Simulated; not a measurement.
# What a trial cell of Ag2Br3 relaxes into

Level of theory: DFT PBE, scalar-relativistic, plane waves, PAW. Cutoff 420 eV, Γ-centred k mesh, Gaussian smearing, no spin polarisation in the final step.

Ag2Br3 was placed on the tetradymite structure type (R-3m, No. 166), with Ag in place of Bi, Br in place of Te, at a guessed volume.

```xyz
5
Lattice="2.0240 1.1686 9.3823 -2.0240 1.1686 9.3823 0.0000 -2.3371 9.3823" Properties=species:S:1:pos:R:3 pbc="T T T"
Ag    0.0000    0.0000   11.2587
Ag    0.0000    0.0000   16.8881
Br    0.0000    0.0000    0.0000
Br    0.0000    0.0000    5.8968
Br    0.0000    0.0000   22.2501
```

Steps on the 6×6×6 mesh (5 atoms). 8 of 8 steps are shown, and the free energy counts from the last. Trial steps that were taken back and renewals of the plane-wave basis can be among the rows.

| step | ΔF (meV/atom) | V (Å³/atom) | P (GPa) | largest force component (eV/Å) |
| --- | --- | --- | --- | --- |
| 1 | 56.8 | 26.63 | -1.63 | 0.831 |
| 2 | 14.4 | 26.22 | 0.05 | 0.260 |
| 3 | 6.3 | 26.83 | 0.25 | 0.109 |
| 4 | 2.2 | 27.94 | 0.08 | 0.034 |
| 5 | 1.3 | 28.60 | 0.04 | 0.008 |
| 6 | 0.7 | 29.16 | -0.05 | 0.011 |
| 7 | 0.4 | 29.65 | -0.05 | 0.018 |
| 8 | 0.0 | 29.65 | -0.05 | 0.017 |

A final relaxation ran on a 12×12×12 mesh. The relaxed crystal, R-3m (No. 166):

```cif
data_structure
_symmetry_space_group_name_H-M 'R-3m:H'
_symmetry_Int_Tables_number 166
_cell_length_a 4.1065
_cell_length_b 4.1065
_cell_length_c 30.3299
_cell_angle_alpha 90.000
_cell_angle_beta 90.000
_cell_angle_gamma 120.000
_cell_volume 442.94
loop_
_atom_site_label
_atom_site_type_symbol
_atom_site_symmetry_multiplicity
_atom_site_Wyckoff_symbol
_atom_site_fract_x
_atom_site_fract_y
_atom_site_fract_z
_atom_site_occupancy
Ag1 Ag 6 c 0.66667 0.33333 0.72537 1
Br1 Br 3 a 0.00000 0.00000 0.00000 1
Br2 Br 6 c 0.33333 0.66667 0.89769 1
```

| Quantity | Value |
| --- | --- |
| Volume per atom | 29.5 Å³ |
| Density | 5.1 g/cm³ |
| Energy over the elements | -0.25 eV/atom |
| Gap on the 12×12×12 mesh | 0 eV (a metal) |

Formation energies are uncorrected and refer to the elements' standard structures at the same level.

The final run used a 12×12×12 mesh on its 5-atom cell and 0.10 eV smearing. The k mesh leaves about 4 meV/atom of noise in metals. No dispersion correction is applied, so the spacing between layers, chains or molecules is poorly fixed, and with it the volume and density.

Symmetry constrained the relaxation, so the result can be a saddle point.

Cost: 3 runs of about 5.1 core-minutes in all, on Arm Neoverse V2 (shared hosts).